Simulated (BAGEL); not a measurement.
# C5H10 (SMILES C1CCCC1): HF/6-31G(d) (density fitting with cc-pvqz-jkfit, spherical functions)

What is the vertical singlet–triplet gap of C5H10 at HF/6-31G* (density fitting with cc-pvqz-jkfit, spherical functions)? 

Program for the calculation: BAGEL 1.2.2.

2 further runs of the same task are left out: 1 that didn't finish, 1 set aside as unsound or not needed.

### 1 The molecule

C5H10 has 15 atoms, charge 0, and is taken as a singlet. As SMILES, `C1CCCC1`. The coordinates come from a PBE0-D4/def2-TZVP relaxation. This is one conformer, not always the lowest.

Bond lengths: C1–C2 1.523 Å, C2–C3 1.528 Å, C3–C4 1.543 Å, C1–C5 1.528 Å, C4–C5 1.543 Å, C1–H6 1.092 Å, C1–H7 1.096 Å, C2–H8 1.096 Å, C2–H9 1.092 Å, C3–H10 1.094 Å, C3–H11 1.092 Å, C4–H12 1.092 Å, C4–H13 1.092 Å, C5–H14 1.092 Å, C5–H15 1.094 Å. Some angles: C1–C2–C3 103.1°, C2–C1–C5 103.1°, C2–C3–C4 105.2°, C3–C4–C5 105.9°, C1–C5–C4 105.1°, C1–C2–H8 109.5°, C1–C2–H9 113.6°, C3–C2–H8 110.2°, C3–C2–H9 113.0°, C2–C1–H6 113.6°.

### 2 A single-point energy at HF/6-31G(d) (density fitting with cc-pvqz-jkfit, spherical functions)

Input file calc.json:

```json
{ "bagel" : [

{
  "title" : "molecule",
  "basis" : "6-31gs.json",
  "df_basis" : "cc-pvqz-jkfit",
  "angstrom" : true,
  "geometry" : [
    { "atom" : "C", "xyz" : [      -0.794590,       0.948170,       0.314450 ] },
    { "atom" : "C", "xyz" : [      -0.271830,      -0.143960,       1.238930 ] },
    { "atom" : "C", "xyz" : [       0.988900,      -0.629360,       0.524780 ] },
    { "atom" : "C", "xyz" : [       0.674440,      -0.503780,      -0.980570 ] },
    { "atom" : "C", "xyz" : [      -0.612780,       0.340830,      -1.075540 ] },
    { "atom" : "H", "xyz" : [      -1.826570,       1.239710,       0.522360 ] },
    { "atom" : "H", "xyz" : [      -0.173440,       1.844960,       0.419210 ] },
    { "atom" : "H", "xyz" : [      -1.007220,      -0.954150,       1.300160 ] },
    { "atom" : "H", "xyz" : [      -0.080320,       0.200470,       2.257690 ] },
    { "atom" : "H", "xyz" : [       1.827570,       0.022090,       0.787630 ] },
    { "atom" : "H", "xyz" : [       1.274390,      -1.643240,       0.812310 ] },
    { "atom" : "H", "xyz" : [       0.532290,      -1.483420,      -1.441640 ] },
    { "atom" : "H", "xyz" : [       1.501870,      -0.028800,      -1.511900 ] },
    { "atom" : "H", "xyz" : [      -0.565460,       1.093910,      -1.864690 ] },
    { "atom" : "H", "xyz" : [      -1.467270,      -0.303400,      -1.303200 ] }
  ]
},

{ "title" : "hf" },

{ "title" : "print", "file" : "orbitals.molden", "orbitals" : true }

]}
```

The basis set 6-31G* is read from a file made from the Basis Set Exchange's data (not shown).

Started as:

```bash
$ BAGEL_NUM_THREADS=1 BAGEL calc.json > calc.out
```

Log:

```text
* using 1 threads per process

  ===============================================================
  ===============================================================

  *** Geometry ***

  { "atom" : "C", "xyz" : [     -1.501557,      1.791782,      0.594224 ] },
  { "atom" : "C", "xyz" : [     -0.513684,     -0.272045,      2.341238 ] },
  { "atom" : "C", "xyz" : [      1.868750,     -1.189318,      0.991690 ] },
  { "atom" : "C", "xyz" : [      1.274507,     -0.952006,     -1.853009 ] },
  { "atom" : "C", "xyz" : [     -1.157986,      0.644075,     -2.032476 ] },
  { "atom" : "H", "xyz" : [     -3.451717,      2.342712,      0.987117 ] },
  { "atom" : "H", "xyz" : [     -0.327754,      3.486469,      0.792192 ] },
  { "atom" : "H", "xyz" : [     -1.903370,     -1.803082,      2.456946 ] },
  { "atom" : "H", "xyz" : [     -0.151783,      0.378833,      4.266416 ] },
  { "atom" : "H", "xyz" : [      3.453607,      0.041744,      1.488405 ] },
  { "atom" : "H", "xyz" : [      2.408248,     -3.105274,      1.535043 ] },
  { "atom" : "H", "xyz" : [      1.005882,     -2.803258,     -2.724305 ] },
  { "atom" : "H", "xyz" : [      2.838123,     -0.054424,     -2.857077 ] },
  { "atom" : "H", "xyz" : [     -1.068565,      2.067190,     -3.523753 ] },
  { "atom" : "H", "xyz" : [     -2.772738,     -0.573343,     -2.462691 ] },

  Number of auxiliary basis functions:     1040

  Since a DF basis is specified, we compute 2- and 3-index integrals:
    o Being stored without compression. Storage requirement is 0.067 GB

  Number of basis functions:       90
  Number of electrons      :       40

    * METHOD: MOLECULE                             1.08

  *** RHF ***

  === Nuclear Repulsion ===
   188.3676439413

      * DIIS with orbital gradients will be used.

  === RHF iteration (6-31gs.json) ===
      0       -195.02496182          0.01486622           0.14
      1       -195.14107536          0.00592649           0.14
      2       -195.16002268          0.00201338           0.14
      3       -195.16214397          0.00016684           0.14
      4       -195.16216615          0.00002442           0.14
      5       -195.16216692          0.00000366           0.13
      6       -195.16216694          0.00000101           0.14
      7       -195.16216694          0.00000011           0.14
      8       -195.16216694          0.00000003           0.14
      9       -195.16216694          0.00000001           0.14
     10       -195.16216694          0.00000000           0.14
    * SCF iteration converged.

    * Permanent dipole moment:
           (    0.000343,    -0.000288,    -0.000494) a.u.

    * METHOD: HF                                   1.82

    * METHOD: PRINT                                0.01

  ===============================================================
```

Run time: 3.3 s. Hardware: 1 thread of Intel Xeon 6975P-C (Granite Rapids), shared host; peak memory 0.25 GiB.

### 3 The triplet, same level

Input file input.json:

```json
{ "bagel" : [

{
  "title" : "molecule",
  "basis" : "6-31gs.json",
  "df_basis" : "cc-pvqz-jkfit",
  "angstrom" : true,
  "geometry" : [
    { "atom" : "C", "xyz" : [      -0.794590,       0.948170,       0.314450 ] },
    { "atom" : "C", "xyz" : [      -0.271830,      -0.143960,       1.238930 ] },
    { "atom" : "C", "xyz" : [       0.988900,      -0.629360,       0.524780 ] },
    { "atom" : "C", "xyz" : [       0.674440,      -0.503780,      -0.980570 ] },
    { "atom" : "C", "xyz" : [      -0.612780,       0.340830,      -1.075540 ] },
    { "atom" : "H", "xyz" : [      -1.826570,       1.239710,       0.522360 ] },
    { "atom" : "H", "xyz" : [      -0.173440,       1.844960,       0.419210 ] },
    { "atom" : "H", "xyz" : [      -1.007220,      -0.954150,       1.300160 ] },
    { "atom" : "H", "xyz" : [      -0.080320,       0.200470,       2.257690 ] },
    { "atom" : "H", "xyz" : [       1.827570,       0.022090,       0.787630 ] },
    { "atom" : "H", "xyz" : [       1.274390,      -1.643240,       0.812310 ] },
    { "atom" : "H", "xyz" : [       0.532290,      -1.483420,      -1.441640 ] },
    { "atom" : "H", "xyz" : [       1.501870,      -0.028800,      -1.511900 ] },
    { "atom" : "H", "xyz" : [      -0.565460,       1.093910,      -1.864690 ] },
    { "atom" : "H", "xyz" : [      -1.467270,      -0.303400,      -1.303200 ] }
  ]
},

{ "title" : "uhf", "nopen" : 2 },

{ "title" : "print", "file" : "orbitals.molden", "orbitals" : true }

]}
```

The basis set 6-31G* is read from a file made from the Basis Set Exchange's data (not shown).

Started as:

```bash
$ BAGEL_NUM_THREADS=1 BAGEL input.json > input.out
```

Log:

```text
* using 1 threads per process

  ===============================================================
  ===============================================================

  *** Geometry ***

  { "atom" : "C", "xyz" : [     -1.501557,      1.791782,      0.594224 ] },
  { "atom" : "C", "xyz" : [     -0.513684,     -0.272045,      2.341238 ] },
  { "atom" : "C", "xyz" : [      1.868750,     -1.189318,      0.991690 ] },
  { "atom" : "C", "xyz" : [      1.274507,     -0.952006,     -1.853009 ] },
  { "atom" : "C", "xyz" : [     -1.157986,      0.644075,     -2.032476 ] },
  { "atom" : "H", "xyz" : [     -3.451717,      2.342712,      0.987117 ] },
  { "atom" : "H", "xyz" : [     -0.327754,      3.486469,      0.792192 ] },
  { "atom" : "H", "xyz" : [     -1.903370,     -1.803082,      2.456946 ] },
  { "atom" : "H", "xyz" : [     -0.151783,      0.378833,      4.266416 ] },
  { "atom" : "H", "xyz" : [      3.453607,      0.041744,      1.488405 ] },
  { "atom" : "H", "xyz" : [      2.408248,     -3.105274,      1.535043 ] },
  { "atom" : "H", "xyz" : [      1.005882,     -2.803258,     -2.724305 ] },
  { "atom" : "H", "xyz" : [      2.838123,     -0.054424,     -2.857077 ] },
  { "atom" : "H", "xyz" : [     -1.068565,      2.067190,     -3.523753 ] },
  { "atom" : "H", "xyz" : [     -2.772738,     -0.573343,     -2.462691 ] },

  Number of auxiliary basis functions:     1040

  Since a DF basis is specified, we compute 2- and 3-index integrals:
    o Being stored without compression. Storage requirement is 0.067 GB

  Number of basis functions:       90
  Number of electrons      :       40

    * METHOD: MOLECULE                             1.10

  *** Open-shell HF ***

  === Nuclear Repulsion ===
   188.3676439413

      * DIIS with orbital gradients will be used.

  === UHF iteration (6-31gs.json) ===
      0       -194.59236608          0.02678862           0.29
      1       -194.70854268          0.01118456           0.28
      2       -194.72755154          0.00624726           0.29
      3       -194.73492876          0.00160005           0.28
      4       -194.73928384          0.00129139           0.28
      5       -194.74193294          0.00129478           0.28
      6       -194.74468930          0.00125505           0.28
      7       -194.75219943          0.00099754           0.29
      8       -194.75523165          0.00068402           0.28
      9       -194.75637392          0.00032225           0.28
     10       -194.75634279          0.00030867           0.28
     11       -194.75629207          0.00042697           0.28
     12       -194.75674401          0.00025517           0.28
     13       -194.75683112          0.00025920           0.28
     14       -194.75679372          0.00025002           0.28
     15       -194.75671682          0.00021057           0.29
     16       -194.75686013          0.00010054           0.28
     17       -194.75687236          0.00005795           0.28
     18       -194.75687866          0.00003690           0.28
     19       -194.75688248          0.00002276           0.28
     20       -194.75688399          0.00001938           0.29
     21       -194.75688406          0.00002010           0.28
     22       -194.75688399          0.00001907           0.28
     23       -194.75688345          0.00001310           0.28
     24       -194.75688296          0.00001041           0.28
     25       -194.75688297          0.00001083           0.28
     26       -194.75688285          0.00000963           0.28
     27       -194.75688275          0.00000839           0.28
     28       -194.75688275          0.00000584           0.28
     29       -194.75688276          0.00000422           0.28
     30       -194.75688276          0.00000342           0.28
     31       -194.75688276          0.00000322           0.27
     32       -194.75688276          0.00000299           0.28
     33       -194.75688277          0.00000326           0.29
     34       -194.75688275          0.00000292           0.28
     35       -194.75688272          0.00000254           0.29
     36       -194.75688272          0.00000232           0.28
     37       -194.75688272          0.00000213           0.29
     38       -194.75688272          0.00000176           0.29
     39       -194.75688274          0.00000130           0.28
     40       -194.75688274          0.00000101           0.29
     41       -194.75688274          0.00000097           0.29
     42       -194.75688274          0.00000090           0.29
     43       -194.75688274          0.00000099           0.29
     44       -194.75688274          0.00000092           0.28
     45       -194.75688274          0.00000077           0.28
     46       -194.75688274          0.00000074           0.28
     47       -194.75688274          0.00000075           0.29
     48       -194.75688274          0.00000074           0.29
     49       -194.75688274          0.00000073           0.28
     50       -194.75688274          0.00000062           0.29
     51       -194.75688274          0.00000047           0.29
     52       -194.75688274          0.00000031           0.28
     53       -194.75688274          0.00000014           0.29
     54       -194.75688274          0.00000010           0.28
     55       -194.75688274          0.00000008           0.28
     56       -194.75688274          0.00000006           0.28
     57       -194.75688274          0.00000005           0.28
     58       -194.75688274          0.00000004           0.28
     59       -194.75688274          0.00000004           0.28
     60       -194.75688274          0.00000005           0.28
     61       -194.75688274          0.00000004           0.28
     62       -194.75688274          0.00000003           0.28
     63       -194.75688274          0.00000002           0.29
     64       -194.75688274          0.00000001           0.28
     65       -194.75688274          0.00000001           0.28
    * SCF iteration converged.

    * S^2 (UHF) is 2.0105

    * Permanent dipole moment:
           (    0.327119,    -0.245302,    -0.476105) a.u.

    * METHOD: UHF                                 18.93

    * METHOD: PRINT                                0.01

  ===============================================================
```

It took 20 s on 1 thread of Intel Xeon 6975P-C (Granite Rapids), shared host; peak memory 0.24 GiB.

### 4 Summary of results

Level: HF/6-31G* (density fitting with cc-pvqz-jkfit, spherical functions).

```
                                        quantity          value
                           singlet: total energy  -195.16217 Eh
                          singlet: dipole moment         0.00 D
                            singlet: HOMO energy      -12.17 eV
                            singlet: LUMO energy        6.07 eV
                          singlet: HOMO–LUMO gap       18.24 eV
                           triplet: total energy  -194.75688 Eh
                          triplet: dipole moment         1.60 D
                                   triplet: ⟨S²⟩          2.010
vertical energy of the triplet above the singlet      11.028 eV
```

**Reading.** At this shape the triplet lies 11.03 eV (1064 kJ/mol) above the singlet.
